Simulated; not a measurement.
Starting geometry of a relaxation: S4, start arrangement: linear chain; pre-relaxed with B3LYP (VWN5)-D3(BJ)/def2-TZVP. The geometry shown is the pre-relaxed one.

```xyz
4

S      0.0000     0.0000    -3.0432
S      0.0000     0.0000    -1.1379
S      0.0000     0.0000     1.1379
S      0.0000     0.0000     3.0432
```
Charge 0, spin multiplicity 1.

The start has D∞h symmetry and the chain stayed linear throughout; this is not the ground-state shape of S4. The numbers below come from the relaxation with restricted frozen-core MP2/def2-TZVP and are not measurements.

Convergence was not reached. Cause: geometry relaxation stalled after 73 steps at max|allowed force component| = 5.40e0 eV/Å: a line search along the steepest descent rejected every trial down to a displacement of 9.8e-6 Å, where the energy changed by +4.48e-4 eV against the -1.08e-4 eV the forces predict. The energy disagrees with the forces at that scale, which further steps cannot mend.

It made 73 energy evaluations.
